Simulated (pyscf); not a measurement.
HO–Al(OH)–OH + H₂S → HO–Al(OH)–SH + H₂O, a four-centre exchange (singlet surface; Al–O, H–S broken, Al–S, H–O formed). Optimised with ωB97X-D3(BJ)/def2-SVP in PySCF. Energies in kJ/mol from the separated reactants.

Small-basis levels: PySCF, no dispersion term, spherical d functions. 

### Question
In single points BP86/6-31G* puts the saddle at -32.6 kJ/mol and the reaction energy at +26.7 kJ/mol. Should these be trusted to within a few kcal/mol? Compare with ωB97M-D3(BJ)/def2-TZVP.

### Answer
ωB97M-D3(BJ)/def2-TZVP gives ΔE‡ = -3.7 kJ/mol and ΔE = +27.6 kJ/mol. BP86/6-31G* lies 28.9 kJ/mol under it in the barrier and 0.9 kJ/mol under it in the reaction energy, so on this step it does not hold to within 12.6 kJ/mol. ωB97M-D3(BJ)/def2-TZVP has limits of its own. On the reactant side the descent ends in an adduct with a Al–S contact, 58.5 kJ/mol under the separated species and 38.5 kJ/mol under the saddle at ωB97X-D3(BJ)/def2-TZVP. On the product side the descent ends in an adduct with a Al–O contact, 100.4 kJ/mol under the separated species and 65.0 kJ/mol under the saddle at ωB97X-D3(BJ)/def2-TZVP. At ωB97M-D3(BJ) the saddle lies under the separated reactants, which points to a path from their complex (located at ωB97X-D3(BJ) alone). At ωB97M-D3(BJ) the saddle lies under the separated products, which points to a path from their complex (located at ωB97X-D3(BJ) alone), and parting the products costs more than the saddle. What is counted as formed (Al–S) is already present as a longer contact in the reactant adduct; forming that adduct is a step of its own. What is counted as broken (Al–O) persists as a longer contact in the product adduct; parting that adduct is a step of its own. At ωB97X-D3(BJ)/def2-TZVP the barrier from the zero used here is -20.1 kJ/mol. This is the saddle that the search found; another between the same sides may lie lower.
